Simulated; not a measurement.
Input for the program: SC-NEVPT2 on SA-CASSCF(4,3)/cc-pVTZ on CH2O (SMILES C=O), 2S+1 = 3, a spin state set in the input, which need not be the lowest.

Input:
```yaml
crystal:
  periodic: [false, false, false]
  atoms:
    - {symbol: C, position_ang: [-0.51670530, 0.09829819, 0.00047900]}
    - {symbol: O, position_ang: [0.66102864, -0.12575431, -0.00061280]}
    - {symbol: H, position_ang: [-1.26944100, -0.71409007, 0.00072611]}
    - {symbol: H, position_ang: [-0.91855633, 1.13033542, 0.00130223]}
basis:
  gaussian:
    orbitals: cc-pVTZ
magnetization: {spin_polarized: false, initial_magnetization: 2}
correlation: {method: sc_nevpt2, electrons: outside_noble_gas, active_space: {window: {electrons: 4, orbitals: 3}, states: [{multiplicity: 1, weights: [1]}, {multiplicity: 3, weights: [1]}]}}
output: {orbitals: {seedname: ./end}}
```

Output:

```
WARN dft: RAYON_NUM_THREADS=2 ignored (pool sized by the plan → 2); use --threads N
Functional definition: HF
integrals: 0.05 GiB planned
1121 factors; integrals over basis functions are off by at most 1.7e-7 eV
mean field: 0.19 GiB planned
mean field evaluation 1: about -3094.5406 eV, gradient 2.1e1 eV
mean field evaluation 2: about -3094.5424 eV, gradient 2.1e1 eV
mean field evaluation 4: about -3096.4789 eV, gradient 3.7e0 eV
mean field evaluation 8: about -3096.8296 eV, gradient 2.5e-1 eV
mean field evaluation 16: about -3096.8155 eV, gradient 1.3e0 eV
mean field -3096.82997339 eV, -113.8064024155 hartree, gradient 3.7e-6 eV, S^2 2.000000; 3 other end points of the search recorded, 0 dependent functions left out
reference -3096.82997339 eV, -113.8064024155 hartree; 9, 7 occupied and 79, 81 virtual orbitals, 1121 factors
configuration interaction: 0.16 GiB planned
configuration interaction: 0.00 GiB planned
state -3100.42168014 eV, -113.9383952039 hartree
state -3100.42168014 eV, -113.9383952039 hartree; corrected -3110.29470249 eV, -114.3012220831 hartree
configuration interaction: 0.00 GiB planned
state -3096.69523132 eV, -113.8014507355 hartree
state -3096.69523132 eV, -113.8014507355 hartree; corrected -3106.51179294 eV, -114.1622027210 hartree
Total energy: -3108.40324771 eV, -114.2317124021 hartree
```

Self-consistency was reached. The last total energy is the mean of the averaged states.

Cost: roughly 1.8 core-seconds.
